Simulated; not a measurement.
# HNO: active-space calculation

Aim: an active-space calculation, for HNO, run from a script.

Computed with the Python package of the program. The levels of theory stand in the script.

**1. The system**

Bond lengths: N1–O2 1.235 Å, N1–H3 1.019 Å. Angles: O2–N1–H3 111.0°.

Input file hno.xyz:

```xyz
3

N    -0.08250    0.42170    0.00000
O     0.97190   -0.22130    0.00000
H    -0.88940   -0.20030    0.00000
```

**2. The code**

run_cas.py

```python
from dataclasses import dataclass

import dft as az


@dataclass(frozen=True)
class Settings:
    basis_set: str = "def2-SVP"


cfg = Settings()

molecule = az.Crystal.molecule_from_extxyz("hno.xyz")

base = (
    molecule.calculation()
    .basis(gaussian=cfg.basis_set)
    .correlation(active_electrons=4, active_orbitals=4)
)
for method in [None, "sc_nevpt2", "fic_mrcisd_q"]:
    rep = (base if method is None else base.correlation(method)).run(threads=1).report
    space = rep["configurations"]
    state = space["states"][0]
    print(method or "casscf", f"total {rep['free_energy_ev'] / 27.211386246:.6f} Ha, active-space state {state['energy']['hartree']:.6f} Ha, mean field {rep['reference_energy_ev'] / 27.211386246:.6f} Ha")
    print("  determinants", state["n_determinants"], " natural occupations", [round(n, 3) for n in space["natural_occupations"]])
print("effectively unpaired electrons, sum of min(n, 2 - n):", round(sum(min(n, 2 - n) for n in space["natural_occupations"]), 3))
```

**3. The input behind the calls**

The engine receives this input (first run):

```yaml
crystal:
  periodic: [false, false, false]
  atoms:
    - { symbol: "N", position_ang: [-0.0825, 0.4217, 0.0] }
    - { symbol: O, position_ang: [0.9719, -0.2213, 0.0] }
    - { symbol: H, position_ang: [-0.8894, -0.2003, 0.0] }
basis:
  gaussian:
    orbitals: def2-SVP
correlation:
  active_space:
    window:
      electrons: 4
      orbitals: 4
```

**4. Running it**

Run with:

```bash
$ python run_cas.py
```

The program printed:

```text
casscf total -129.774589 Ha, active-space state -129.774589 Ha, mean field -129.674644 Ha
  determinants 36  natural occupations [1.971, 1.896, 0.104, 0.03]
sc_nevpt2 total -130.016926 Ha, active-space state -129.774588 Ha, mean field -129.674644 Ha
  determinants 20  natural occupations [1.971, 1.896, 0.104, 0.03]
fic_mrcisd_q total -130.050633 Ha, active-space state -129.774588 Ha, mean field -129.674644 Ha
  determinants 20  natural occupations [1.971, 1.896, 0.104, 0.03]
effectively unpaired electrons, sum of min(n, 2 - n): 0.267
```

Run time: 1.4 s. Hardware: 1 thread of Arm Neoverse V1, shared host; peak memory 0.15 GiB.

**5. What changed from run to run**

The engine's inputs for the other runs:

Run 2, against run 1:

```diff
@@ -10,0 +11 @@
+  method: sc_nevpt2
```

Run 3, against run 1:

```diff
@@ -10,0 +11 @@
+  method: fic_mrcisd_q
```

Lines on the test bed's own set-up are left out of the output.

**6. What each run gave**

From the records of these 3 runs:

| run | method | energy (eV) | SCF cycles | CPU time (s) |
| --- | --- | --- | --- | --- |
| 1 | not set | -3531.3465 | 11 | 0.19 |
| 2 | sc_nevpt2 | -3537.9408 | 12 | 0.21 |
| 3 | fic_mrcisd_q | -3538.8580 | 12 | 0.6 |

**7. What came out**

```
           quantity                      value
natural occupations  1.971, 1.896, 0.104, 0.03
      runs compared                          3
```

All 3 runs converged, in 11 to 12 cycles. The geometry is a force-field or estimated start, not a minimum of this method, and the basis set is short of its limit. The active space starts as a window about the frontier orbitals and is then optimised, not chosen by chemistry.
